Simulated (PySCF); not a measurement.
**BCCD(T)/SBKJC (core potential) run of H2S (SMILES S)**

What is the energy change on altering one bond length of H2S at BCCD(T)/SBKJC (core potential)? Input form: a Python script.

The results are computed with PySCF 2.14.0.

8 further runs of the same task are left out: 8 set aside as unsound or not needed.

## 1. The structure to begin with

H2S: 3 atoms, total charge 0, spin state singlet. SMILES: `S`. The shape is that of a PBE0-D4/def2-TZVP optimisation.

Bond lengths: S1–H2 1.341 Å, S1–H3 1.341 Å. Angles: H2–S1–H3 92.3°.

## 2. A single-point energy at BCCD(T)/SBKJC (core potential)

Contents of calc.py:

```python
from pyscf import gto, cc
from pyscf.cc.bccd import bccd_kernel_

mol = gto.M(
    atom='S 0.495500 -0.280600 0.243900; H 0.097900 0.997700 0.162400; H -0.593400 -0.717100 -0.406300',
    basis='sbkjc',
    ecp={'S': 'sbkjc'},
    spin=0,
    max_memory=1860,
    verbose=3,
    charge=0,
)

mf = mol.RHF()
mf.conv_tol = 1e-10
mf.kernel()
if not mf.converged:
    mf = mf.newton().run(mf.mo_coeff, mf.mo_occ)

mycc = cc.CCSD(mf).run()
mycc = bccd_kernel_(mycc, diis=True)
e_t = mycc.ccsd_t()
etot = mycc.e_tot + e_t
print(f'total energy: {etot:.8f} hartree')
```

On the command line:

```bash
$ OMP_NUM_THREADS=1 python calc.py
```

Standard output:

```text
converged SCF energy = -11.0506729177533
E(CCSD) = -11.11430766393651  E_corr = -0.06363474618322522
BCCD loop starts.

******** <class 'pyscf.cc.ccsd.CCSD'> ********
CC2 = 0
CCSD nocc = 4, nmo = 12
max_cycle = 50
direct = 0
conv_tol = 1e-07
conv_tol_normt = 1e-05
diis_space = 6
diis_start_cycle = 0
diis_start_energy_diff = 1e+09
Init E_corr(CCSD) = -0.0635352934754545
cycle = 1  E_corr(CCSD) = -0.0645346572803491  dE = -0.000999363805  norm(t1,t2) = 0.0163781
cycle = 2  E_corr(CCSD) = -0.0643180955633011  dE = 0.000216561717  norm(t1,t2) = 0.00290959
cycle = 3  E_corr(CCSD) = -0.0642149722813001  dE = 0.000103123282  norm(t1,t2) = 0.0010983
cycle = 4  E_corr(CCSD) = -0.0642037742208929  dE = 1.11980604e-05  norm(t1,t2) = 0.000218988
cycle = 5  E_corr(CCSD) = -0.0642031723829944  dE = 6.01837898e-07  norm(t1,t2) = 4.80999e-05
cycle = 6  E_corr(CCSD) = -0.0642026802663282  dE = 4.92116666e-07  norm(t1,t2) = 9.79677e-06
cycle = 7  E_corr(CCSD) = -0.064202595160046  dE = 8.51062822e-08  norm(t1,t2) = 1.47192e-06
CCSD converged
E(CCSD) = -11.11425632691577  E_corr = -0.06420259516004603
BCC iter:    0  E:     -11.114256326916  dE:    5.134e-05  |t1|:    2.123e-03

******** <class 'pyscf.cc.ccsd.CCSD'> ********
CC2 = 0
CCSD nocc = 4, nmo = 12
max_cycle = 50
direct = 0
conv_tol = 1e-07
conv_tol_normt = 1e-05
diis_space = 6
diis_start_cycle = 0
diis_start_energy_diff = 1e+09
Init E_corr(CCSD) = -0.0641544356505036
cycle = 1  E_corr(CCSD) = -0.06407657938803  dE = 7.78562625e-05  norm(t1,t2) = 0.00205861
cycle = 2  E_corr(CCSD) = -0.0641022562282415  dE = -2.56768402e-05  norm(t1,t2) = 0.000230263
cycle = 3  E_corr(CCSD) = -0.0641098771574016  dE = -7.62092916e-06  norm(t1,t2) = 5.3118e-05
cycle = 4  E_corr(CCSD) = -0.0641102298661089  dE = -3.52708707e-07  norm(t1,t2) = 6.43716e-06
cycle = 5  E_corr(CCSD) = -0.0641101211635227  dE = 1.08702586e-07  norm(t1,t2) = 1.29377e-06
cycle = 6  E_corr(CCSD) = -0.0641101067517651  dE = 1.44117576e-08  norm(t1,t2) = 2.84442e-07
CCSD converged
E(CCSD) = -11.11426369516692  E_corr = -0.06411010675176514
BCC iter:    1  E:     -11.114263695167  dE:   -7.368e-06  |t1|:    1.833e-04

******** <class 'pyscf.cc.ccsd.CCSD'> ********
CC2 = 0
CCSD nocc = 4, nmo = 12
max_cycle = 50
direct = 0
conv_tol = 1e-07
conv_tol_normt = 1e-05
diis_space = 6
diis_start_cycle = 0
diis_start_energy_diff = 1e+09
Init E_corr(CCSD) = -0.0641128181935264
cycle = 1  E_corr(CCSD) = -0.0641187049397685  dE = -5.88674624e-06  norm(t1,t2) = 0.000163345
cycle = 2  E_corr(CCSD) = -0.0641167517129846  dE = 1.95322678e-06  norm(t1,t2) = 1.85729e-05
cycle = 3  E_corr(CCSD) = -0.0641161991670457  dE = 5.52545939e-07  norm(t1,t2) = 4.22288e-06
cycle = 4  E_corr(CCSD) = -0.0641161903990492  dE = 8.7679965e-09  norm(t1,t2) = 5.01872e-07
CCSD converged
E(CCSD) = -11.114263093789  E_corr = -0.0641161903990492
BCC iter:    2  E:     -11.114263093789  dE:    6.014e-07  |t1|:    5.378e-07
CCSD(T) correction = -0.00051071089911091
total energy: -11.11477380 hartree
```

Wall time 1.1 s (1 thread of Arm Neoverse V1, shared host); peak memory 0.12 GiB.

## 3. The distorted shape at the same level

Contents of job.py:

```python
from pyscf import gto, scf, cc
from pyscf.cc.bccd import bccd_kernel_

molecule = gto.Mole()
molecule.atom = 'S 1.039950 -0.062350 0.569000; H 0.642350 1.215950 0.487500; H -0.593400 -0.717100 -0.406300'
molecule.spin = 0
molecule.basis = 'sbkjc'
molecule.verbose = 3
molecule.max_memory = 1860
molecule.ecp = {'S': 'sbkjc'}
molecule.build()

myscf = scf.RHF(molecule)
myscf.conv_tol = 1e-10
myscf.kernel()
if not myscf.converged:
    myscf = myscf.newton().run(myscf.mo_coeff, myscf.mo_occ)

mycc = cc.CCSD(myscf).run()
mycc = bccd_kernel_(mycc, diis=True)
e_t = mycc.ccsd_t()
e_final = mycc.e_tot + e_t
print(f'total energy: {e_final:.8f} hartree')
```

On the command line:

```bash
$ OMP_NUM_THREADS=1 python job.py
```

Standard output:

```text
converged SCF energy = -10.9696245790343
E(CCSD) = -11.06027664931235  E_corr = -0.0906520702780388
BCCD loop starts.

******** <class 'pyscf.cc.ccsd.CCSD'> ********
CC2 = 0
CCSD nocc = 4, nmo = 12
max_cycle = 50
direct = 0
conv_tol = 1e-07
conv_tol_normt = 1e-05
diis_space = 6
diis_start_cycle = 0
diis_start_energy_diff = 1e+09
Init E_corr(CCSD) = -0.0903678219444678
cycle = 1  E_corr(CCSD) = -0.0943178576397834  dE = -0.0039500357  norm(t1,t2) = 0.036719
cycle = 2  E_corr(CCSD) = -0.0933783184899014  dE = 0.00093953915  norm(t1,t2) = 0.00731934
cycle = 3  E_corr(CCSD) = -0.0932657046706865  dE = 0.000112613819  norm(t1,t2) = 0.00314199
cycle = 4  E_corr(CCSD) = -0.0930567846894975  dE = 0.000208919981  norm(t1,t2) = 0.00153386
cycle = 5  E_corr(CCSD) = -0.0930046315399919  dE = 5.21531495e-05  norm(t1,t2) = 0.000540197
cycle = 6  E_corr(CCSD) = -0.0930048713958573  dE = -2.39855865e-07  norm(t1,t2) = 0.000105955
cycle = 7  E_corr(CCSD) = -0.0930089192667506  dE = -4.04787089e-06  norm(t1,t2) = 4.46467e-05
cycle = 8  E_corr(CCSD) = -0.0930099807191897  dE = -1.06145244e-06  norm(t1,t2) = 1.12531e-05
cycle = 9  E_corr(CCSD) = -0.0930102066959189  dE = -2.25976729e-07  norm(t1,t2) = 3.08262e-06
cycle = 10  E_corr(CCSD) = -0.0930102708799634  dE = -6.41840445e-08  norm(t1,t2) = 6.5687e-07
CCSD converged
E(CCSD) = -11.06022755296383  E_corr = -0.09301027087996343
BCC iter:    0  E:     -11.060227552964  dE:    4.910e-05  |t1|:    5.585e-03

******** <class 'pyscf.cc.ccsd.CCSD'> ********
CC2 = 0
CCSD nocc = 4, nmo = 12
max_cycle = 50
direct = 0
conv_tol = 1e-07
conv_tol_normt = 1e-05
diis_space = 6
diis_start_cycle = 0
diis_start_energy_diff = 1e+09
Init E_corr(CCSD) = -0.0928857001996745
cycle = 1  E_corr(CCSD) = -0.0926205462203117  dE = 0.000265153979  norm(t1,t2) = 0.00633341
cycle = 2  E_corr(CCSD) = -0.0927330620752573  dE = -0.000112515855  norm(t1,t2) = 0.000760886
cycle = 3  E_corr(CCSD) = -0.09273415118384  dE = -1.08910858e-06  norm(t1,t2) = 0.000322604
cycle = 4  E_corr(CCSD) = -0.0927446284247252  dE = -1.04772409e-05  norm(t1,t2) = 0.000108973
cycle = 5  E_corr(CCSD) = -0.0927454896264406  dE = -8.61201715e-07  norm(t1,t2) = 2.45284e-05
cycle = 6  E_corr(CCSD) = -0.092746033868164  dE = -5.44241723e-07  norm(t1,t2) = 9.55286e-06
cycle = 7  E_corr(CCSD) = -0.0927461128760986  dE = -7.90079346e-08  norm(t1,t2) = 3.48534e-06
CCSD converged
E(CCSD) = -11.06023063357962  E_corr = -0.0927461128760986
BCC iter:    1  E:     -11.060230633580  dE:   -3.081e-06  |t1|:    1.241e-03

******** <class 'pyscf.cc.ccsd.CCSD'> ********
CC2 = 0
CCSD nocc = 4, nmo = 12
max_cycle = 50
direct = 0
conv_tol = 1e-07
conv_tol_normt = 1e-05
diis_space = 6
diis_start_cycle = 0
diis_start_energy_diff = 1e+09
Init E_corr(CCSD) = -0.0927592618717667
cycle = 1  E_corr(CCSD) = -0.0928079802201152  dE = -4.87183483e-05  norm(t1,t2) = 0.0011677
cycle = 2  E_corr(CCSD) = -0.0927878547224172  dE = 2.01254977e-05  norm(t1,t2) = 0.000132604
cycle = 3  E_corr(CCSD) = -0.092787922471216  dE = -6.77487988e-08  norm(t1,t2) = 5.42993e-05
cycle = 4  E_corr(CCSD) = -0.0927863019126596  dE = 1.62055856e-06  norm(t1,t2) = 1.74521e-05
cycle = 5  E_corr(CCSD) = -0.0927862103040147  dE = 9.1608645e-08  norm(t1,t2) = 3.00173e-06
CCSD converged
E(CCSD) = -11.06022980556444  E_corr = -0.09278621030401465
BCC iter:    2  E:     -11.060229805564  dE:    8.280e-07  |t1|:    1.051e-05

******** <class 'pyscf.cc.ccsd.CCSD'> ********
CC2 = 0
CCSD nocc = 4, nmo = 12
max_cycle = 50
direct = 0
conv_tol = 1e-07
conv_tol_normt = 1e-05
diis_space = 6
diis_start_cycle = 0
diis_start_energy_diff = 1e+09
Init E_corr(CCSD) = -0.0927863368850273
cycle = 1  E_corr(CCSD) = -0.0927864208459216  dE = -8.39608943e-08  norm(t1,t2) = 9.15234e-06
CCSD converged
E(CCSD) = -11.06022978991093  E_corr = -0.0927864208459216
BCC iter:    3  E:     -11.060229789911  dE:    1.565e-08  |t1|:    1.740e-06
CCSD(T) correction = -0.000911262677927451
total energy: -11.06114105 hartree
```

Run time: 0.89 s. Hardware: 1 thread of Arm Neoverse V1, shared host; peak memory 0.12 GiB.

## 4. What came out

Level: BCCD(T)/SBKJC (core potential).

| quantity | value |
| --- | --- |
| first shape: total energy | -11.11477 Eh |
| first shape: correlation energy | -64.1 mEh |
| first shape: (T) correction | -0.51 mEh |
| distorted shape: total energy | -11.06114 Eh |
| distorted shape: correlation energy | -91.5 mEh |
| distorted shape: (T) correction | -0.91 mEh |
| energy change with the S1–H3 bond stretched from 1.341 to 2.012 Å | 1.459 eV |

What this shows: With the S1–H3 bond stretched from 1.341 to 2.012 Å the energy rises by 1.46 eV (141 kJ/mol). The first shape isn't relaxed at this level, so the change isn't measured from a minimum. A restricted reference can't describe the breaking bond well at this length. The triples (first shape) make up 0.8 % of the correlation energy. The triples (distorted shape) make up 1.0 % of the correlation energy.
